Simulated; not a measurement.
Scan of CH₂, singlet (an excited state: the ground state is a triplet): symmetric bend, bond length relaxed. Scanned: H-C-H angle. Other coordinates (C-H bond length) were minimised at PBE0/def2-TZVP.

Computed with: RKS-PBE/def2-SVP = unnamed code with restricted PBE/def2-SVP; FCI/def2-SVP = full CI/def2-SVP, frozen core.

Energies relative to the lowest point of each profile, in kcal/mol; the last columns give the error against full CI:

```
a / °   RKS-PBE/def2-SVP  FCI/def2-SVP  RKS-PBE/def2-SVP − FCI/def2-SVP
------  ----------------  ------------  -------------------------------
172.25              32.0          28.7                              3.3
162.76              29.3          27.1                              2.2
157.17              26.9          25.3                              1.6
148.27              22.2          21.2                              1.0
140.53              17.4          16.6                              0.9
132.68              12.5          11.6                              0.9
122.72               6.8           5.9                              0.8
116.07               3.7           3.0                              0.7
108.95               1.3           0.8                              0.4
100.83               0.0           0.0                              0.0
91.71                0.7           1.3                             -0.6
84.07                3.2           4.4                             -1.2
75.40                8.5          10.4                             -1.9
68.73               14.5          16.9                             -2.5
60                  24.8          28.1                             -3.3
```

RKS-PBE/def2-SVP is furthest from FCI/def2-SVP at 60 (-3.3 kcal/mol, below); its mean absolute error over the points is 1.4 kcal/mol.

The scan ran from 180.0 to 60.0; beyond the range shown the relaxed coordinates jump or full CI changes its symmetry label.
